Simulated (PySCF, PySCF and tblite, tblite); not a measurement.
# cyclopentanol (C₅H₁₀O): a scan of pseudorotation, part 2 of 4

PySCF and tblite. Atoms count from 0. Earlier steps stand in the parts before.

## 8. Shieldings, coordinate held at 288: PBE0/pcSseg-1

The job: settings as JSON, then the geometry in Å.

```
{"job": {"kind": "nmr", "xc": "PBE0", "basis": "pcSseg-1", "every": 2, "pop": false}, "charge": 0, "multiplicity": 1}
O     -2.178895    -0.853584     0.517725
C     -0.801516    -0.587951     0.540644
C     -0.057565    -0.969300    -0.744685
C      1.282035    -0.251512    -0.606521
C      0.972653     1.051755     0.155979
C     -0.450527     0.898770     0.710790
H     -2.570451    -0.373653    -0.222162
H     -0.416471    -1.170278     1.383243
H     -0.612509    -0.583988    -1.604267
H      0.048607    -2.046308    -0.859507
H      1.968037    -0.869665    -0.026470
H      1.742331    -0.058728    -1.574446
H      1.035027     1.915499    -0.505713
H      1.691222     1.202778     0.960315
H     -0.531020     1.217905     1.747964
H     -1.156812     1.490520     0.123574
```

What it wrote:

```text
coarse grid: 12720 points
cycle   1  E = -271.2872569046  dE =  7.106e-01  |g| = 6.446e-01  |ddm| = 3.401e+00
cycle   2  E = -271.2433447425  dE =  4.391e-02  |g| = 8.301e-01  |ddm| = 1.210e+00
cycle   3  E = -271.3707656608  dE = -1.274e-01  |g| = 6.682e-02  |ddm| = 7.298e-01
cycle   4  E = -271.3714199355  dE = -6.543e-04  |g| = 3.374e-02  |ddm| = 7.227e-02
cycle   5  E = -271.3716750391  dE = -2.551e-04  |g| = 5.319e-03  |ddm| = 3.210e-02
cycle   6  E = -271.3716809456  dE = -5.906e-06  |g| = 9.648e-04  |ddm| = 5.945e-03
final grid: 120968 points
cycle   7  E = -271.4194687672  dE = -3.869e-05  |g| = 1.072e-02  |ddm| = 3.080e-02
cycle   8  E = -271.4194442403  dE =  2.453e-05  |g| = 1.540e-02  |ddm| = 2.019e-02
cycle   9  E = -271.4194942114  dE = -4.997e-05  |g| = 9.263e-04  |ddm| = 1.209e-02
cycle  10  E = -271.4194943685  dE = -1.571e-07  |g| = 2.751e-04  |ddm| = 9.131e-04
cycle  11  E = -271.4194943828  dE = -1.433e-08  |g| = 3.913e-05  |ddm| = 2.400e-04
cycle  12  E = -271.4194943831  dE = -3.090e-10  |g| = 5.325e-06  |ddm| = 4.562e-05
converged SCF energy = -271.4194943831

GIAO shielding tensors (ppm)
atom      isotropic    diamagn.    paramagn.     s11        s22        s33       span
  0 O      272.697     387.246    -114.548    220.173    251.359    346.559    126.387
  1 C      106.908     244.216    -137.307     65.530    106.562    148.632     83.102
  2 C      146.126     248.335    -102.209    121.352    147.396    169.630     48.278
  3 C      162.534     247.672     -85.137    136.430    173.472    177.701     41.271
  4 C      164.162     247.470     -83.307    136.209    175.407    180.871     44.661
  5 C      148.339     248.189     -99.850    118.398    151.849    174.770     56.372
  6 H       32.191      32.380      -0.189     23.932     30.692     41.949     18.017
  7 H       27.594      30.555      -2.960     24.644     27.577     30.562      5.919
  8 H       30.738      31.735      -0.996     27.297     29.494     35.424      8.127
  9 H       29.666      30.293      -0.627     26.041     27.417     35.539      9.498
 10 H       30.140      30.426      -0.286     25.198     28.171     37.052     11.854
 11 H       29.971      29.814       0.157     25.418     27.581     36.913     11.495
 12 H       29.907      30.074      -0.167     25.101     27.964     36.657     11.556
 13 H       30.034      29.983       0.051     24.938     28.045     37.120     12.182
 14 H       29.501      30.187      -0.686     25.672     27.622     35.210      9.538
 15 H       30.698      31.599      -0.901     26.668     29.701     35.725      9.057
```

It took 14 s on 1 thread of Intel Xeon at 2.80GHz, shared host; peak memory 0.74 GiB.

This run: HOMO -7.46 eV, LUMO 1.23 eV; dipole 1.67 D.

## 9. Shieldings, coordinate held at 35.9: PBE0/pcSseg-1

The job: settings as JSON, then the geometry in Å.

```
{"job": {"kind": "nmr", "xc": "PBE0", "basis": "pcSseg-1", "every": 2, "pop": false}, "charge": 0, "multiplicity": 1}
O     -2.159003    -0.069481    -0.190730
C     -0.992602    -0.468663     0.490633
C     -0.000520    -1.215249    -0.429016
C      1.200135    -0.277488    -0.640390
C      0.744914     1.086753    -0.117233
C     -0.195341     0.728172     1.030098
H     -1.900915     0.519662    -0.908924
H     -1.361049    -1.107351     1.296914
H     -0.498966    -1.446708    -1.371023
H      0.308938    -2.157626     0.018628
H      2.052088    -0.626469    -0.055620
H      1.507951    -0.233851    -1.684414
H      0.202269     1.630322    -0.894274
H      1.579748     1.706897     0.205231
H      0.380235     0.420898     1.903091
H     -0.855690     1.545669     1.316651
```

What it wrote:

```text
coarse grid: 12720 points
cycle   1  E = -271.2851325079  dE =  7.103e-01  |g| = 6.528e-01  |ddm| = 3.389e+00
cycle   2  E = -271.2310634875  dE =  5.407e-02  |g| = 8.661e-01  |ddm| = 1.208e+00
cycle   3  E = -271.3706469111  dE = -1.396e-01  |g| = 7.214e-02  |ddm| = 7.490e-01
cycle   4  E = -271.3714660188  dE = -8.191e-04  |g| = 3.330e-02  |ddm| = 7.553e-02
cycle   5  E = -271.3717129256  dE = -2.469e-04  |g| = 6.606e-03  |ddm| = 3.215e-02
cycle   6  E = -271.3717220194  dE = -9.094e-06  |g| = 1.113e-03  |ddm| = 7.243e-03
final grid: 120968 points
cycle   7  E = -271.4196577946  dE = -3.479e-05  |g| = 1.070e-02  |ddm| = 2.803e-02
cycle   8  E = -271.4196347362  dE =  2.306e-05  |g| = 1.512e-02  |ddm| = 1.941e-02
cycle   9  E = -271.4196833274  dE = -4.859e-05  |g| = 9.491e-04  |ddm| = 1.149e-02
cycle  10  E = -271.4196834915  dE = -1.641e-07  |g| = 2.889e-04  |ddm| = 9.396e-04
cycle  11  E = -271.4196835071  dE = -1.563e-08  |g| = 4.071e-05  |ddm| = 2.557e-04
cycle  12  E = -271.4196835074  dE = -3.319e-10  |g| = 5.443e-06  |ddm| = 4.620e-05
converged SCF energy = -271.4196835074

GIAO shielding tensors (ppm)
atom      isotropic    diamagn.    paramagn.     s11        s22        s33       span
  0 O      251.918     390.564    -138.646    217.710    235.369    302.676     84.966
  1 C      109.309     245.071    -135.763     84.826    110.000    133.100     48.274
  2 C      148.003     247.655     -99.653    119.742    147.609    176.657     56.914
  3 C      159.607     247.177     -87.569    131.602    170.242    176.978     45.376
  4 C      159.736     247.634     -87.898    134.119    167.184    177.906     43.786
  5 C      146.629     247.756    -101.127    123.703    149.978    166.205     42.502
  6 H       31.165      33.461      -2.296     22.685     31.577     39.233     16.548
  7 H       27.395      30.276      -2.880     23.878     26.256     32.052      8.174
  8 H       30.171      30.425      -0.254     25.798     28.702     36.014     10.216
  9 H       29.432      30.155      -0.722     24.785     27.834     35.678     10.893
 10 H       30.322      30.275       0.047     24.871     28.388     37.706     12.835
 11 H       29.824      29.799       0.025     25.166     27.299     37.007     11.842
 12 H       30.323      31.286      -0.963     26.300     28.100     36.570     10.270
 13 H       29.976      29.893       0.083     25.267     27.205     37.456     12.189
 14 H       30.257      30.998      -0.741     25.840     27.975     36.955     11.115
 15 H       29.961      30.332      -0.370     26.151     27.300     36.433     10.282
```

It took 14 s on 1 thread of Intel Xeon at 2.80GHz, shared host; peak memory 0.74 GiB.

This run: HOMO -7.52 eV, LUMO 1.05 eV; dipole 1.75 D.

## 10. Shieldings, coordinate held at 108: PBE0/pcSseg-1

The job: settings as JSON, then the geometry in Å.

```
{"job": {"kind": "nmr", "xc": "PBE0", "basis": "pcSseg-1", "every": 2, "pop": false}, "charge": 0, "multiplicity": 1}
O     -2.047167    -0.107143    -0.466022
C     -1.028925    -0.477351     0.432836
C      0.098793    -1.265255    -0.244352
C      0.984549    -0.185712    -0.870020
C      0.874625     1.029993     0.069514
C     -0.295131     0.735231     1.026348
H     -1.649585     0.431787    -1.159258
H     -1.539877    -1.064926     1.200070
H     -0.287165    -1.969445    -0.979801
H      0.650256    -1.819643     0.515029
H      2.013422    -0.524729    -0.977752
H      0.618920     0.067123    -1.867421
H      0.699480     1.943363    -0.499503
H      1.798001     1.169754     0.630326
H      0.075257     0.478829     2.018423
H     -0.973213     1.582177     1.125856
```

What it wrote:

```text
coarse grid: 12720 points
cycle   1  E = -271.2865096175  dE =  7.056e-01  |g| = 6.480e-01  |ddm| = 3.391e+00
cycle   2  E = -271.2329741118  dE =  5.354e-02  |g| = 8.604e-01  |ddm| = 1.202e+00
cycle   3  E = -271.3707699588  dE = -1.378e-01  |g| = 7.265e-02  |ddm| = 7.479e-01
cycle   4  E = -271.3716076286  dE = -8.377e-04  |g| = 3.276e-02  |ddm| = 7.617e-02
cycle   5  E = -271.3718458762  dE = -2.382e-04  |g| = 6.800e-03  |ddm| = 3.269e-02
cycle   6  E = -271.3718555136  dE = -9.637e-06  |g| = 1.139e-03  |ddm| = 7.511e-03
final grid: 120968 points
cycle   7  E = -271.4196023463  dE = -3.645e-05  |g| = 1.109e-02  |ddm| = 2.927e-02
cycle   8  E = -271.4195775299  dE =  2.482e-05  |g| = 1.573e-02  |ddm| = 2.044e-02
cycle   9  E = -271.4196292802  dE = -5.175e-05  |g| = 9.438e-04  |ddm| = 1.214e-02
cycle  10  E = -271.4196294425  dE = -1.623e-07  |g| = 3.050e-04  |ddm| = 9.578e-04
cycle  11  E = -271.4196294604  dE = -1.798e-08  |g| = 4.330e-05  |ddm| = 2.791e-04
cycle  12  E = -271.4196294608  dE = -3.697e-10  |g| = 5.514e-06  |ddm| = 4.762e-05
converged SCF energy = -271.4196294608

GIAO shielding tensors (ppm)
atom      isotropic    diamagn.    paramagn.     s11        s22        s33       span
  0 O      265.870     391.038    -125.167    243.903    257.177    296.531     52.628
  1 C      107.905     245.050    -137.146     88.873    107.676    127.165     38.291
  2 C      148.246     247.754     -99.508    125.132    147.559    172.048     46.916
  3 C      162.391     247.411     -85.020    131.276    171.882    184.016     52.739
  4 C      163.796     246.926     -83.130    131.853    176.225    183.311     51.458
  5 C      149.248     247.537     -98.289    124.345    146.763    176.635     52.290
  6 H       31.176      33.619      -2.442     22.192     31.818     39.519     17.327
  7 H       27.440      30.313      -2.873     23.608     26.458     32.254      8.646
  8 H       29.945      30.201      -0.256     25.979     27.312     36.545     10.566
  9 H       30.243      30.958      -0.715     25.747     27.858     37.125     11.377
 10 H       29.863      29.788       0.075     24.897     27.583     37.110     12.213
 11 H       30.034      30.929      -0.895     25.669     27.766     36.666     10.997
 12 H       29.888      30.245      -0.357     25.123     27.653     36.888     11.766
 13 H       29.992      29.881       0.111     24.520     28.111     37.345     12.825
 14 H       29.919      30.613      -0.693     24.982     27.997     36.779     11.797
 15 H       29.943      30.106      -0.163     25.823     27.787     36.217     10.394
```

Wall time 15 s (1 thread of Intel Xeon at 2.80GHz, shared host); peak memory 0.74 GiB.

In short: HOMO -7.54 eV, LUMO 0.93 eV; dipole 1.75 D.

## 11. Shieldings, coordinate held at 180: PBE0/pcSseg-1

The job: settings as JSON, then the geometry in Å.

```
{"job": {"kind": "nmr", "xc": "PBE0", "basis": "pcSseg-1", "every": 2, "pop": false}, "charge": 0, "multiplicity": 1}
O     -2.225108    -0.513949    -0.015164
C     -0.926339    -0.511129     0.527327
C      0.114600    -1.188411    -0.394421
C      1.015507    -0.060868    -0.897636
C      1.057969     0.902567     0.285367
C     -0.387448     0.915371     0.778769
H     -2.201643    -0.058676    -0.865131
H     -1.031005    -1.062627     1.465254
H     -0.381444    -1.726876    -1.201913
H      0.700694    -1.906600     0.178173
H      2.002510    -0.417466    -1.188077
H      0.563154     0.433305    -1.759794
H      1.408999     1.895335     0.006855
H      1.715983     0.507423     1.060576
H     -0.469878     1.204322     1.824744
H     -0.978053     1.621016     0.189560
```

What it wrote:

```text
coarse grid: 12720 points
cycle   1  E = -271.2843243893  dE =  7.110e-01  |g| = 6.550e-01  |ddm| = 3.389e+00
cycle   2  E = -271.2335845647  dE =  5.074e-02  |g| = 8.587e-01  |ddm| = 1.168e+00
cycle   3  E = -271.3704307364  dE = -1.368e-01  |g| = 6.941e-02  |ddm| = 7.097e-01
cycle   4  E = -271.3711667899  dE = -7.361e-04  |g| = 3.354e-02  |ddm| = 7.249e-02
cycle   5  E = -271.3714181862  dE = -2.514e-04  |g| = 6.096e-03  |ddm| = 3.129e-02
cycle   6  E = -271.3714259381  dE = -7.752e-06  |g| = 1.043e-03  |ddm| = 6.715e-03
final grid: 120968 points
cycle   7  E = -271.4189563624  dE = -3.591e-05  |g| = 1.023e-02  |ddm| = 2.718e-02
cycle   8  E = -271.4189350743  dE =  2.129e-05  |g| = 1.447e-02  |ddm| = 1.837e-02
cycle   9  E = -271.4189798354  dE = -4.476e-05  |g| = 9.142e-04  |ddm| = 1.083e-02
cycle  10  E = -271.4189799875  dE = -1.520e-07  |g| = 2.700e-04  |ddm| = 8.832e-04
cycle  11  E = -271.4189800009  dE = -1.345e-08  |g| = 3.796e-05  |ddm| = 2.292e-04
cycle  12  E = -271.4189800012  dE = -2.865e-10  |g| = 5.831e-06  |ddm| = 4.374e-05
converged SCF energy = -271.4189800012

GIAO shielding tensors (ppm)
atom      isotropic    diamagn.    paramagn.     s11        s22        s33       span
  0 O      250.592     388.711    -138.119    224.171    251.537    276.067     51.896
  1 C      109.405     244.764    -135.360     76.310    111.101    140.803     64.493
  2 C      146.203     247.711    -101.507    114.862    153.458    170.290     55.429
  3 C      158.662     247.565     -88.904    137.318    163.258    175.408     38.090
  4 C      156.403     247.875     -91.472    130.389    164.858    173.963     43.574
  5 C      144.033     247.975    -103.942    114.585    148.602    168.911     54.326
  6 H       31.655      33.050      -1.396     23.795     31.141     40.028     16.233
  7 H       27.335      30.176      -2.841     24.433     26.232     31.341      6.908
  8 H       30.132      30.548      -0.417     26.361     28.138     35.896      9.535
  9 H       29.765      30.683      -0.918     25.218     28.164     35.913     10.695
 10 H       30.066      29.915       0.150     25.438     27.245     37.514     12.077
 11 H       30.265      31.127      -0.862     26.241     28.136     36.419     10.178
 12 H       29.899      29.841       0.058     25.302     27.131     37.265     11.964
 13 H       30.490      30.683      -0.193     25.860     28.192     37.418     11.558
 14 H       29.187      29.968      -0.781     25.363     27.395     34.804      9.442
 15 H       30.597      31.157      -0.560     26.482     29.501     35.808      9.326
```

It took 14 s on 1 thread of Intel Xeon at 2.80GHz, shared host; peak memory 0.74 GiB.

This run: HOMO -7.47 eV, LUMO 1.15 eV; dipole 1.74 D.

## 12. Shieldings, coordinate held at 252: PBE0/pcSseg-1

The job: settings as JSON, then the geometry in Å.

```
{"job": {"kind": "nmr", "xc": "PBE0", "basis": "pcSseg-1", "every": 2, "pop": false}, "charge": 0, "multiplicity": 1}
O     -2.181926    -0.834543     0.538638
C     -0.809642    -0.545338     0.565999
C     -0.037557    -1.026166    -0.673350
C      1.236539    -0.170391    -0.717502
C      1.017251     0.983343     0.280914
C     -0.470112     0.949043     0.620585
H     -2.570332    -0.403130    -0.231960
H     -0.434877    -1.045150     1.464368
H     -0.653253    -0.845593    -1.558231
H      0.176296    -2.092454    -0.629190
H      2.110521    -0.756728    -0.436969
H      1.408095     0.210624    -1.723898
H      1.319813     1.944443    -0.131795
H      1.600409     0.809935     1.185816
H     -0.693950     1.390906     1.589785
H     -1.051594     1.475136    -0.141340
```

What it wrote:

```text
coarse grid: 12720 points
cycle   1  E = -271.2880118845  dE =  7.102e-01  |g| = 6.441e-01  |ddm| = 3.402e+00
cycle   2  E = -271.2441507386  dE =  4.386e-02  |g| = 8.295e-01  |ddm| = 1.211e+00
cycle   3  E = -271.3713588768  dE = -1.272e-01  |g| = 6.682e-02  |ddm| = 7.314e-01
cycle   4  E = -271.3720128946  dE = -6.540e-04  |g| = 3.376e-02  |ddm| = 7.232e-02
cycle   5  E = -271.3722683748  dE = -2.555e-04  |g| = 5.306e-03  |ddm| = 3.212e-02
cycle   6  E = -271.3722742502  dE = -5.875e-06  |g| = 9.676e-04  |ddm| = 5.930e-03
final grid: 120968 points
cycle   7  E = -271.4195505773  dE = -3.504e-05  |g| = 1.067e-02  |ddm| = 2.817e-02
cycle   8  E = -271.4195261150  dE =  2.446e-05  |g| = 1.536e-02  |ddm| = 1.994e-02
cycle   9  E = -271.4195755661  dE = -4.945e-05  |g| = 9.044e-04  |ddm| = 1.203e-02
cycle  10  E = -271.4195757164  dE = -1.504e-07  |g| = 2.671e-04  |ddm| = 8.996e-04
cycle  11  E = -271.4195757300  dE = -1.359e-08  |g| = 3.623e-05  |ddm| = 2.345e-04
cycle  12  E = -271.4195757303  dE = -2.623e-10  |g| = 5.025e-06  |ddm| = 3.905e-05
converged SCF energy = -271.4195757303

GIAO shielding tensors (ppm)
atom      isotropic    diamagn.    paramagn.     s11        s22        s33       span
  0 O      273.409     387.201    -113.792    221.441    252.267    346.519    125.078
  1 C      106.856     244.164    -137.307     65.432    106.335    148.803     83.371
  2 C      148.419     248.219     -99.800    118.899    151.726    174.633     55.734
  3 C      164.237     247.465     -83.227    136.461    175.358    180.894     44.433
  4 C      162.606     247.678     -85.072    136.764    173.345    177.709     40.944
  5 C      146.242     248.384    -102.142    121.900    147.353    169.474     47.574
  6 H       32.178      32.370      -0.192     23.900     30.652     41.983     18.083
  7 H       27.607      30.567      -2.960     24.628     27.640     30.552      5.923
  8 H       30.691      31.585      -0.895     26.687     29.661     35.725      9.037
  9 H       29.507      30.188      -0.681     25.688     27.607     35.226      9.538
 10 H       30.033      29.981       0.051     24.945     28.033     37.120     12.175
 11 H       29.918      30.073      -0.155     25.110     27.965     36.680     11.570
 12 H       29.981      29.806       0.175     25.425     27.581     36.937     11.512
 13 H       30.146      30.436      -0.290     25.222     28.161     37.055     11.833
 14 H       29.678      30.291      -0.614     26.056     27.409     35.568      9.512
 15 H       30.736      31.722      -0.986     27.332     29.451     35.426      8.095
```

It took 14 s on 1 thread of Intel Xeon at 2.80GHz, shared host; peak memory 0.74 GiB.

This run: HOMO -7.46 eV, LUMO 1.24 eV; dipole 1.67 D.

## 13. Shieldings, coordinate held at 324: PBE0/pcSseg-1

The job: settings as JSON, then the geometry in Å.

```
{"job": {"kind": "nmr", "xc": "PBE0", "basis": "pcSseg-1", "every": 2, "pop": false}, "charge": 0, "multiplicity": 1}
O     -2.227099    -0.736302     0.338222
C     -0.838563    -0.605938     0.500802
C     -0.022071    -0.978952    -0.745735
C      1.306858    -0.272813    -0.513390
C      0.885175     1.097840     0.021039
C     -0.381271     0.831059     0.849459
H     -2.503528    -0.177478    -0.397981
H     -0.595204    -1.289311     1.319552
H     -0.513589    -0.573748    -1.634443
H      0.075429    -2.055968    -0.868033
H      1.879717    -0.810861     0.243282
H      1.911169    -0.200896    -1.416334
H      0.658233     1.761607    -0.814762
H      1.671516     1.563883     0.612298
H     -0.186242     0.922047     1.916770
H     -1.174511     1.537689     0.600373
```

What it wrote:

```text
coarse grid: 12720 points
cycle   1  E = -271.2852925937  dE =  7.127e-01  |g| = 6.497e-01  |ddm| = 3.396e+00
cycle   2  E = -271.2394793368  dE =  4.581e-02  |g| = 8.401e-01  |ddm| = 1.177e+00
cycle   3  E = -271.3700698211  dE = -1.306e-01  |g| = 6.696e-02  |ddm| = 7.069e-01
cycle   4  E = -271.3707324400  dE = -6.626e-04  |g| = 3.357e-02  |ddm| = 7.100e-02
cycle   5  E = -271.3709845485  dE = -2.521e-04  |g| = 5.555e-03  |ddm| = 3.136e-02
cycle   6  E = -271.3709909864  dE = -6.438e-06  |g| = 9.785e-04  |ddm| = 6.096e-03
final grid: 120968 points
cycle   7  E = -271.4190722273  dE = -3.951e-05  |g| = 1.064e-02  |ddm| = 2.940e-02
cycle   8  E = -271.4190484376  dE =  2.379e-05  |g| = 1.518e-02  |ddm| = 1.966e-02
cycle   9  E = -271.4190976423  dE = -4.920e-05  |g| = 9.370e-04  |ddm| = 1.161e-02
cycle  10  E = -271.4190978024  dE = -1.601e-07  |g| = 2.712e-04  |ddm| = 9.030e-04
cycle  11  E = -271.4190978160  dE = -1.359e-08  |g| = 3.735e-05  |ddm| = 2.269e-04
cycle  12  E = -271.4190978163  dE = -2.817e-10  |g| = 5.393e-06  |ddm| = 4.508e-05
converged SCF energy = -271.4190978163

GIAO shielding tensors (ppm)
atom      isotropic    diamagn.    paramagn.     s11        s22        s33       span
  0 O      265.222     387.466    -122.244    222.751    245.152    327.765    105.014
  1 C      107.165     244.407    -137.243     67.632    108.078    145.784     78.152
  2 C      144.652     248.193    -103.541    121.148    148.305    164.503     43.354
  3 C      158.743     248.039     -89.296    134.469    170.369    171.391     36.922
  4 C      160.186     247.547     -87.361    135.809    168.289    176.462     40.653
  5 C      149.633     247.902     -98.269    114.686    157.316    176.897     62.211
  6 H       32.073      32.570      -0.497     24.006     30.878     41.335     17.329
  7 H       27.438      30.351      -2.913     24.709     26.876     30.729      6.020
  8 H       30.776      31.626      -0.850     27.415     29.455     35.458      8.042
  9 H       29.555      30.200      -0.644     25.991     27.317     35.358      9.367
 10 H       30.378      30.783      -0.405     26.089     28.049     36.995     10.906
 11 H       30.029      29.865       0.164     25.484     27.268     37.336     11.852
 12 H       29.982      30.639      -0.657     25.361     28.159     36.426     11.065
 13 H       30.029      29.815       0.215     25.246     27.613     37.229     11.983
 14 H       29.390      30.245      -0.855     25.121     27.942     35.106      9.985
 15 H       30.510      31.085      -0.576     26.444     29.235     35.850      9.406
```

Run time: 14 s. Hardware: 1 thread of Intel Xeon at 2.80GHz, shared host; peak memory 0.74 GiB.

This run: HOMO -7.45 eV, LUMO 1.22 eV; dipole 1.70 D.

(Part 2 of 4 ends here.)
